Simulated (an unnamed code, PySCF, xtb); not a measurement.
Donors bound to Al(F)3. Gas-phase values, no solvent. One relaxed conformer stands for each flexible species; it need not be the lowest. Strings in code marks are SMILES.

Quantity: electronic binding energy of the ligand (relaxed singlet parts, no counterpoise or zero-point term), in kcal/mol. The restricted reference of [Al(F)3(pyridine)] and `c1ccncc1` is unstable towards unrestricted orbitals.

Level 1: frozen-core CCSD(T)/cc-pVTZ // B3LYP-D3(BJ)/def2-SVP (unnamed code)
Level 2: PBE-D3(BJ)/def2-TZVP // B3LYP-D3(BJ)/def2-SVP (PySCF)
Level 3: frozen-core MP2/cc-pVTZ // B3LYP-D3(BJ)/def2-SVP (unnamed code)
Level 4: GFN2-xTB (xtb)

| species | level 1 | level 2 | level 3 | level 4 |
|---|---|---|---|---|
| pyridine: [Al(F)3(pyridine)] | 44.7 | 43.0 | 43.9 | 45.1 |
| CH3CN: [Al(F)3(CH3CN)] | 31.8 | 31.2 | 31.4 | 34.9 |
| NH3: [Al(F)3(NH3)] | 42.7 | 41.1 | 42.3 | 39.3 |
| H2O: [Al(F)3(H2O)] | 32.7 | 30.8 | 32.4 | 35.0 |
| O(CH3)2: [Al(F)3(O(CH3)2)] | 37.6 | 34.0 | 37.0 | 38.8 |
| CH3OH: [Al(F)3(CH3OH)] | 35.9 | 33.0 | 35.4 | 37.3 |
| N(CH3)3: [Al(F)3(N(CH3)3)] | 49.2 | 45.0 | 48.6 | 44.7 |
